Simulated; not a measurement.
Relaxation of SiH2 (intended: SMILES [SiH2]; every atom displaced at random, sigma 0.10 A; pre-relaxed with frozen-core CCSD(T)/cc-pVDZ). Method: frozen-core full CI/cc-pVDZ, restricted.

Input:
```yaml
crystal:
  periodic: [false, false, false]
  atoms:
    - { symbol: Si, position_ang: [0.018428, -0.009924, 0.707777] }
    - { symbol: H, position_ang: [-0.088908, -1.097884, -0.367277] }
    - { symbol: H, position_ang: [0.07048, 1.107808, -0.3405] }
basis:
  gaussian: { orbitals: cc-pVDZ }
correlation:
  method: fci
scf:
  omitted_lower_state_checks: [cluster_reference, increment]
magnetization:
  spin_polarized: false
relax:
  f_tol: 0.004
  max_steps: 150
  escape_saddle: false
```

Output:

```
[...]
these checks for a lower state are left out or cut short: cluster_reference, increment
integrals: 0.01 GiB planned
533 factors; integrals over basis functions are off by at most 6.4e-8 eV
mean field: 0.05 GiB planned
mean field evaluation 1: about -7891.5059 eV, gradient 7.0e0 eV
mean field evaluation 2: about -7891.5061 eV, gradient 7.0e0 eV
mean field evaluation 4: about -7891.8010 eV, gradient 3.6e-1 eV
mean field evaluation 8: about -7891.8022 eV, gradient 4.2e-7 eV
mean field -7891.80224826 eV, -290.0183833677 hartree, gradient 7.8e-6 eV, S^2 0.000000; 0 other end points of the search recorded, 0 dependent functions left out; unrestricted orbitals would lower it
5 core orbitals not correlated
reference -7891.80224826 eV, -290.0183833677 hartree; 3, 3 occupied and 20, 20 virtual orbitals, 533 factors
configuration interaction: 0.33 GiB planned
state -7895.06301367 eV, -290.1382142865 hartree
the calculation of the forces begins
relax step   1: F+E_penalty+E_count = -7895.06301367 eV  Δ(F+E_penalty+E_count) = +0.000e0 eV  max|allowed force component| = 9.378e-3 eV/Å  Δτ_max = 0.0000 Å  (32 SCF iters, accepted)
these checks for a lower state are left out or cut short: starts, cluster_reference, orbital_swaps, neighbouring_geometries, increment
integrals: 0.01 GiB planned
533 factors; integrals over basis functions are off by at most 6.4e-8 eV
mean field: 0.05 GiB planned
mean field evaluation 16: about -7891.8022 eV, gradient 7.9e-6 eV
mean field -7891.80215881 eV, -290.0183800808 hartree, gradient 7.9e-6 eV, S^2 0.000000; 0 other end points of the search recorded, 0 dependent functions left out; unrestricted orbitals would lower it
5 core orbitals not correlated
reference -7891.80215881 eV, -290.0183800808 hartree; 3, 3 occupied and 20, 20 virtual orbitals, 533 factors
configuration interaction: 0.33 GiB planned
state -7895.06301685 eV, -290.1382144032 hartree
the calculation of the forces begins
relax step   2: F+E_penalty+E_count = -7895.06301685 eV  Δ(F+E_penalty+E_count) = -3.174e-6 eV  max|allowed force component| = 3.145e-3 eV/Å  Δτ_max = 0.0004 Å  (18 SCF iters, accepted)
these checks for a lower state are left out or cut short: cluster_reference, increment
integrals: 0.01 GiB planned
533 factors; integrals over basis functions are off by at most 6.4e-8 eV
mean field: 0.05 GiB planned
mean field -7891.80215881 eV, -290.0183800808 hartree, gradient 7.9e-6 eV, S^2 0.000000; 1 other end points of the search recorded, 0 dependent functions left out; unrestricted orbitals would lower it
5 core orbitals not correlated
reference -7891.80215881 eV, -290.0183800808 hartree; 3, 3 occupied and 20, 20 virtual orbitals, 533 factors
configuration interaction: 0.33 GiB planned
state -7895.06301685 eV, -290.1382144032 hartree
the calculation of the forces begins
mean field evaluation 32: about -7891.8020 eV, gradient 1.4e-2 eV
Total energy: -7895.06301685 eV, -290.1382144032 hartree
Atom 0 at     0.018429    -0.009925     0.707834 Å, force     0.000082    -0.000044     0.003145 eV/Å
Atom 1 at    -0.088939    -1.098302    -0.367311 Å, force    -0.000096    -0.000745    -0.001582 eV/Å
Atom 2 at     0.070510     1.108227    -0.340523 Å, force     0.000014     0.000789    -0.001563 eV/Å
Dipole moment:    -0.000538     0.000289    -0.020645 e Å
Checks for a lower state left out: cluster_reference, increment
```

Vibrations at the relaxed geometry, end of the output:

```
mean field -7891.80174308 eV, -290.0183648028 hartree, gradient 7.2e-7 eV, S^2 0.000000; 0 other end points of the search recorded, 0 dependent functions left out; unrestricted orbitals would lower it
5 core orbitals not correlated
reference -7891.80174308 eV, -290.0183648028 hartree; 3, 3 occupied and 20, 20 virtual orbitals, 533 factors
configuration interaction: 0.58 GiB planned
state -7895.06299640 eV, -290.1382136520 hartree
the calculation of the forces begins
Total energy: -7895.06301685 eV, -290.1382144032 hartree
Atom 0 at     0.018430    -0.009925     0.707834 Å, force     0.000082    -0.000044     0.003144 eV/Å
Atom 1 at    -0.088939    -1.098302    -0.367310 Å, force    -0.000096    -0.000744    -0.001581 eV/Å
Atom 2 at     0.070510     1.108227    -0.340523 Å, force     0.000014     0.000788    -0.001563 eV/Å
Dipole moment:    -0.000538     0.000289    -0.020645 e Å
Vibrations: 1025.39 2050.77 2052.30 cm⁻¹, zero-point energy 0.317924 eV
Checks for a lower state left out: cluster_reference, increment
```

Outcome: the intended bonds are there; minimum. Full CI is exact only within this basis and frozen core, and gives the lowest state of the symmetry of its starting determinant. Bonds are judged by distance (1.2 times the sum of covalent radii, 1.32 for bridging hydrogen, 1.5 where pieces are held stiffly; atoms across a flat four-ring of two O, N, S or halogen bridges, and doubly bridged s-block atoms, are not joined).
